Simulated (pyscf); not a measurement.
`[F][GaH][Cl]` + `[H][H]` -> `[Cl][GaH2]` + `[FH]`, a four-centre exchange (singlet surface; F–Ga, H–H broken, Ga–H, F–H formed). PySCF, gas phase, ωB97X-D3(BJ)/def2-SVP geometries. Energies in kcal/mol from the separated reactants.

Small-basis levels: PySCF, no dispersion term, spherical d functions. 

**Question.** In single points MP2/6-31G*+LANL2DZ puts the saddle at 38.8 kcal/mol and the reaction energy at +36.3 kcal/mol. Should these be trusted to within a few kcal/mol? Compare with ωB97M-D3(BJ)/def2-TZVP.

**Answer.** ωB97M-D3(BJ)/def2-TZVP gives ΔE‡ = 24.3 kcal/mol and ΔE = +17.2 kcal/mol. MP2/6-31G*+LANL2DZ lies 14.4 kcal/mol over it in the barrier and 19.1 kcal/mol over it in the reaction energy, so on this step it does not hold to within 3.0 kcal/mol. ωB97M-D3(BJ)/def2-TZVP has limits of its own. On the product side the descent ends in an adduct with a F–Ga contact, 11.1 kcal/mol under the separated species and 17.1 kcal/mol under the saddle at ωB97X-D3(BJ)/def2-TZVP. What is counted as broken (F–Ga) persists as a longer contact in the product adduct; parting that adduct is a step of its own. At the saddle there is also a short Ga–H contact that neither side keeps. One saddle was located; it need not be the lowest between these sides. In the def2 sets elements up to Kr have no core potential.
